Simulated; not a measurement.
Molecular dynamics of H7NOSi

Input file:

```yaml
crystal:
  periodic: [false, false, false]
  atoms:
    - { symbol: Si, position_ang: [-0.234419, -0.551279, 0.083606] }
    - { symbol: O, position_ang: [1.485854, 0.275991, 0.024952] }
    - { symbol: H, position_ang: [0.188748, -1.794563, -0.615795] }
    - { symbol: H, position_ang: [-1.449698, -0.864088, 0.910951] }
    - { symbol: "N", position_ang: [-0.925388, 0.766046, -0.809564] }
    - { symbol: H, position_ang: [1.306481, -0.274081, 1.090463] }
    - { symbol: H, position_ang: [0.628437, -0.844027, 1.635469] }
    - { symbol: H, position_ang: [1.409777, 1.234888, 0.137519] }
    - { symbol: H, position_ang: [-0.476319, 1.194605, -1.610946] }
    - { symbol: H, position_ang: [-1.933473, 0.856609, -0.846755] }
basis:
  gaussian: { orbitals: def2-SVP }
hamiltonian:
  xc: pbe0
  dispersion: d4
md:
  timestep: 0.5
  n_steps: 200
  ensemble: nve
  temperature: 100.0
  initial_velocities: maxwell_boltzmann
  seed: 7028
```

Run as:

```bash
$ dft run input.yaml --threads 2 --pin off --max-ram 3072MiB --backend cpu --events-out ev --progress --plain --runs-dir out
```

It starts at the highest image of a converged band. Of that band: Neighbouring images differ by up to 1.6 eV, so the band resolves the path poorly. A vibrational analysis at the climbing image gives one clearly imaginary mode, 1333i cm⁻¹: a first-order saddle point.

Output, in part (step lines, the closing report, with atoms numbered from 0):

```
md step     0: t =     0.00 fs  T =   100.0 K  F+E_penalty+E_count = -11515.05503957 eV  E_kin = 0.103408 eV  conserved = -11514.95163157 eV  (23 SCF iters)
md step     1: t =     0.50 fs  T =    99.4 K  F+E_penalty+E_count = -11515.05438619 eV  E_kin = 0.102775 eV  conserved = -11514.95161160 eV  (23 SCF iters)
md step     2: t =     1.00 fs  T =    97.7 K  F+E_penalty+E_count = -11515.05261607 eV  E_kin = 0.101056 eV  conserved = -11514.95156010 eV  (22 SCF iters)
md step     3: t =     1.50 fs  T =    95.8 K  F+E_penalty+E_count = -11515.05054580 eV  E_kin = 0.099051 eV  conserved = -11514.95149456 eV  (22 SCF iters)
md step     4: t =     2.00 fs  T =    94.6 K  F+E_penalty+E_count = -11515.04922058 eV  E_kin = 0.097784 eV  conserved = -11514.95143623 eV  (23 SCF iters)
md step     5: t =     2.50 fs  T =    94.9 K  F+E_penalty+E_count = -11515.04958094 eV  E_kin = 0.098180 eV  conserved = -11514.95140106 eV  (25 SCF iters)
md step     6: t =     3.00 fs  T =    97.5 K  F+E_penalty+E_count = -11515.05222454 eV  E_kin = 0.100835 eV  conserved = -11514.95138964 eV  (25 SCF iters)
md step     7: t =     3.50 fs  T =   102.5 K  F+E_penalty+E_count = -11515.05738322 eV  E_kin = 0.105992 eV  conserved = -11514.95139113 eV  (25 SCF iters)
[... lines left out ...]
Total energy: -11516.09227819 eV, -423.2085853358 hartree
Atom 0 at    -1.359793    -1.025047     0.151510 Å, force     1.172502     0.809498    -0.423170 eV/Å
Atom 1 at     2.961673     1.392168    -0.438818 Å, force    -0.796511     2.003444    -0.846937 eV/Å
Atom 2 at    -0.546945    -1.806100     1.108083 Å, force    -0.138123    -0.399412     0.191237 eV/Å
Atom 3 at    -1.776702    -1.876635    -1.000475 Å, force    -0.039191    -0.072262    -0.029899 eV/Å
Atom 4 at    -0.306294     0.379426    -0.298967 Å, force    -1.484178    -0.226880     0.412385 eV/Å
Atom 5 at     2.283573     2.118202    -0.522276 Å, force     1.221032    -0.933180     0.004332 eV/Å
Atom 6 at    -2.593797    -0.479199     0.813714 Å, force     0.210033     0.002309    -0.055771 eV/Å
Atom 7 at     2.461847     0.804752     0.100724 Å, force    -0.615133    -1.114067     0.847284 eV/Å
Atom 8 at     0.160929     0.458747    -1.204225 Å, force    -0.185420    -0.289726     0.156053 eV/Å
Atom 9 at    -0.986738     1.146181    -0.220782 Å, force     0.654990     0.220274    -0.255512 eV/Å
Dipole moment:    -0.590982     0.115200    -0.063300 e Å
```

The steps, from the saved trajectory:

```tsv
time (fs)	T (K)	potential energy less start (eV)	conserved less start (meV/atom)
0	100	0.000	0.00
3	98	0.003	0.02
6	168	-0.070	0.02
9	286	-0.192	-0.02
12	496	-0.410	-0.11
15	619	-0.537	0.05
18	861	-0.788	-0.10
21	999	-0.931	-0.14
24	1019	-0.950	0.04
27	1144	-1.080	-0.04
30	1250	-1.190	-0.13
33	1249	-1.188	0.01
36	1259	-1.198	0.02
39	1252	-1.192	-0.10
42	1166	-1.103	-0.01
45	1135	-1.070	0.07
48	1188	-1.125	-0.03
51	1271	-1.212	-0.06
54	1332	-1.275	-0.01
57	1321	-1.263	-0.02
60	1315	-1.258	-0.08
63	1292	-1.233	-0.04
66	1249	-1.188	0.01
69	1280	-1.221	-0.06
72	1327	-1.270	-0.09
75	1306	-1.247	-0.02
78	1297	-1.238	-0.04
81	1295	-1.236	-0.09
84	1264	-1.204	-0.04
87	1242	-1.181	0.02
90	1249	-1.189	-0.04
93	1234	-1.173	-0.08
96	1151	-1.087	0.02
99	1105	-1.038	0.03
```

All steps were run. The conserved energy stayed within 0.15 meV per atom of its start (net change 0.012 meV per atom), so the integration is sound. The kinetic energy rose, since the run started high on the potential surface and went downhill. It ends in pieces (H2O + H5NSi), so much of that is their flight and rotation, not heat. A run of 0.1 ps of so small a system gives no equilibrium averages. The orbitals stay closed-shell, which can raise the energy where a bond breaks towards radicals; this wasn't checked here.

Between its relaxed ends the band would form Si1–H7, O2–H6 and break Si1–O2, H6–H7. These pairs go: Si1–H7 1.80 → 1.50 Å, O2–H6 1.21 → 1.00 Å, Si1–O2 1.91 → 4.99 Å, H6–H7 1.04 → 5.69 Å. In the last frame they stand as after the step (other bonds may differ from the relaxed reactants and products). It ends as H2O + H5NSi. Pairs count as bonded within 1.25 times the sum of covalent radii (0.12 Å more for H–H).

Last frame:

```xyz
10
Properties=species:S:1:pos:R:3
Si -1.360 -1.025 0.151
O 2.962 1.392 -0.439
H -0.547 -1.806 1.108
H -1.777 -1.877 -1.000
N -0.306 0.379 -0.299
H 2.284 2.118 -0.522
H -2.594 -0.479 0.814
H 2.462 0.805 0.101
H 0.161 0.459 -1.204
H -0.987 1.146 -0.221
```

Time of the run: 4.9 min on 2 threads of Intel(R) Xeon(R) Platinum 8488C (Sapphire Rapids), with other jobs on the host, peak memory 0.16 GiB.
